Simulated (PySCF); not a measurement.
## Level of theory and gas-phase deprotonation enthalpies: butyraldehyde

Structure: `CCCC=O` (C4H8O). Numbering: `[CH3:1][CH2:2][CH2:3][CH:4]=[O:5]`

All levels share the PBE0-D3(BJ)/ma-def2-SVP structures and the GFN2-xTB thermal terms; only the single-point energies (PySCF) change. Values are gas-phase deprotonation enthalpies (298 K, kJ/mol).

Measured (NIST Chemistry WebBook): deprotonation enthalpy (ΔH) 1524 kJ/mol.

| level | C3 | C4 | time |
| --- | --- | --- | --- |
| PBE0-D3(BJ)/ma-def2-SVP | 1519 | 1650 | 15 s |
| PBE0-D3(BJ)/ma-def2-TZVP | 1524 | 1647 | – |
| OPBE/ma-def2-TZVP | 1525 | 1651 | 74 s |
| PBE0-D3(BJ)/def2-TZVP | 1535 | 1670 | 29 s |
| PBE0-D3(BJ)/pcseg-1 | 1538 | 1680 | 10 s |
| M06-L/ma-def2-TZVP (grid 3) | 1539 | 1665 | 2.3 min |
| PBE0-D3(BJ)/6-31G* | 1581 | 1739 | 6.9 s |

Times are wall times for all single points of a level on 1 thread of Arm Neoverse V1, a shared host; the dash marks the run that also made the structures. M06-L, OPBE ran on a slower path of this set-up, which computes the density-fitting integrals anew in every SCF cycle while the other levels store them. So the times needn't show the usual order of cost, and those levels read slower than they are.

The widest spread is that of C4: 92 kJ/mol, from 1647 to 1739.

Known limits: C1, C2 are not listed: the run failed or kept an imaginary mode, or the ion rearranged or equalled another.

Bases without diffuse functions serve anions poorly.
